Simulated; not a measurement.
Pulling on the Si1–H2 bond in SiH4 (SMILES [SiH4]) (multiplicity 1 held, fragments rigid). Energies count from the point at 1.480 Å.
Geometry at that point (charge 0, multiplicity 1):
```xyz
5

Si     0.00000     0.00000     0.00000
H     -0.18364    -1.14635    -0.91836
H     -0.73864     1.17247    -0.52051
H      1.44017     0.32787     0.09808
H     -0.51789    -0.35400     1.34078
```

R- and RO- levels are restricted; in cc, def2 and unpolarised 6-31G sets they are followed outwards from rest. Full CI gives the lowest state of the spin. Levels need not reach the same state.

Cores are frozen in the correlated methods.

Run with an electronic-structure code (Gaussian basis) for Hartree–Fock, density functionals and correlated methods.

Energies in kcal/mol.

```json
[
 {"R (Å)": "1.184", "R-MP2/6-31G": "33.8", "R-SCS-MP2/6-31G": "34.0", "R-CCSD/6-31G": "34.6", "R-CCSDT/6-31G": "34.6", "R-CCSDT(Q)/6-31G": "34.6", "FCI/6-31G": "34.6"},
 {"R (Å)": "1.332", "R-MP2/6-31G": "7.6", "R-SCS-MP2/6-31G": "7.7", "R-CCSD/6-31G": "8.1", "R-CCSDT/6-31G": "8.1", "R-CCSDT(Q)/6-31G": "8.1", "FCI/6-31G": "8.1"},
 {"R (Å)": "1.480", "R-MP2/6-31G": "0.0", "R-SCS-MP2/6-31G": "0.0", "R-CCSD/6-31G": "0.0", "R-CCSDT/6-31G": "0.0", "R-CCSDT(Q)/6-31G": "0.0", "FCI/6-31G": "0.0"},
 {"R (Å)": "1.628", "R-MP2/6-31G": "2.4", "R-SCS-MP2/6-31G": "2.3", "R-CCSD/6-31G": "1.8", "R-CCSDT/6-31G": "1.7", "R-CCSDT(Q)/6-31G": "1.7", "FCI/6-31G": "1.7"},
 {"R (Å)": "1.776", "R-MP2/6-31G": "10.1", "R-SCS-MP2/6-31G": "9.8", "R-CCSD/6-31G": "8.5", "R-CCSDT/6-31G": "8.4", "R-CCSDT(Q)/6-31G": "8.4", "FCI/6-31G": "8.4"},
 {"R (Å)": "1.998", "R-MP2/6-31G": "25.6", "R-SCS-MP2/6-31G": "25.0", "R-CCSD/6-31G": "22.3", "R-CCSDT/6-31G": "22.0", "R-CCSDT(Q)/6-31G": "22.0", "FCI/6-31G": "22.0"},
 {"R (Å)": "2.220", "R-MP2/6-31G": "42.1", "R-SCS-MP2/6-31G": "41.3", "R-CCSD/6-31G": "36.6", "R-CCSDT/6-31G": "36.0", "R-CCSDT(Q)/6-31G": "36.0", "FCI/6-31G": "36.0"},
 {"R (Å)": "2.590", "R-MP2/6-31G": "67.5", "R-SCS-MP2/6-31G": "66.0", "R-CCSD/6-31G": "56.6", "R-CCSDT/6-31G": "55.4", "R-CCSDT(Q)/6-31G": "55.4", "FCI/6-31G": "55.4"},
 {"R (Å)": "2.961", "R-MP2/6-31G": "87.7", "R-SCS-MP2/6-31G": "85.3", "R-CCSD/6-31G": "69.9", "R-CCSDT/6-31G": "67.9", "R-CCSDT(Q)/6-31G": "67.8", "FCI/6-31G": "67.8"},
 {"R (Å)": "3.405", "R-MP2/6-31G": "104.2", "R-SCS-MP2/6-31G": "100.4", "R-CCSD/6-31G": "78.1", "R-CCSDT/6-31G": "75.1", "R-CCSDT(Q)/6-31G": "75.1", "FCI/6-31G": "75.1"},
 {"R (Å)": "3.997", "R-MP2/6-31G": "114.1", "R-SCS-MP2/6-31G": "107.6", "R-CCSD/6-31G": "81.8", "R-CCSDT/6-31G": "78.2", "R-CCSDT(Q)/6-31G": "78.1", "FCI/6-31G": "78.2"},
 {"R (Å)": "4.737", "R-MP2/6-31G": "110.4", "R-SCS-MP2/6-31G": "99.6", "R-CCSD/6-31G": "82.9", "R-CCSDT/6-31G": "79.0", "R-CCSDT(Q)/6-31G": "78.9", "FCI/6-31G": "78.9"}
]
```

Doubts at one or more of the structures used: a restricted determinant that unrestricted orbitals would lower (R-MP2/6-31G, R-SCS-MP2/6-31G, R-CCSD/6-31G, R-CCSDT/6-31G, R-CCSDT(Q)/6-31G); other coupled-cluster roots lie near (R-CCSD/6-31G, R-CCSDT/6-31G, R-CCSDT(Q)/6-31G); T1 above 0.05 (R-CCSD/6-31G, R-CCSDT/6-31G, R-CCSDT(Q)/6-31G).

The program is an electronic-structure code.
